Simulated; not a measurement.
in.yaml

```yaml
crystal:
  periodic: [false, false, false]
  atoms:
    - {symbol: Al, position_ang: [0.018373, -0.161382, 1.307465]}
    - {symbol: Al, position_ang: [0.018373, 0.145626, -1.309313]}
    - {symbol: H, position_ang: [0.018373, 1.136020, 2.281592]}
    - {symbol: H, position_ang: [-1.002018, -0.714271, -2.232111]}
basis:
  gaussian: {orbitals: 6-31G}
correlation: {active_space: {window: {electrons: 20, orbitals: 10}, states: [{multiplicity: 1, weights: [1, 1, 1, 1]}]}}
output: {forces: true}
```

```sh
$ dft run in.yaml --threads 1 --pin off --events-out ev --progress --plain --max-ram 2393MiB
```

Log:

```
611 factors; integrals over basis functions are off by at most 1.7e-7 eV
mean field evaluation 1: about -13193.1576 eV, gradient 7.3e0 eV
mean field evaluation 2: about -13193.1601 eV, gradient 7.3e0 eV
mean field evaluation 4: about -13193.6246 eV, gradient 5.6e-1 eV
mean field evaluation 8: about -13193.6295 eV, gradient 8.8e-4 eV
mean field -13193.62945921 eV, -484.8569396627 hartree, gradient 4.7e-6 eV, S^2 0.000000; 0 other end points of the search recorded, 0 dependent functions left out
reference -13193.62945921 eV, -484.8569396627 hartree; 14, 14 occupied and 16, 16 virtual orbitals, 611 factors
Error: 4 states are sought, and the space of determinants holds 1 states of this symmetry and spin
```

The run gave no result to rely on (stopped by an error).

Ran on 1 thread of Intel Xeon Platinum 8488C, shared host: 0.39 s wall, 0.16 GiB peak host memory.
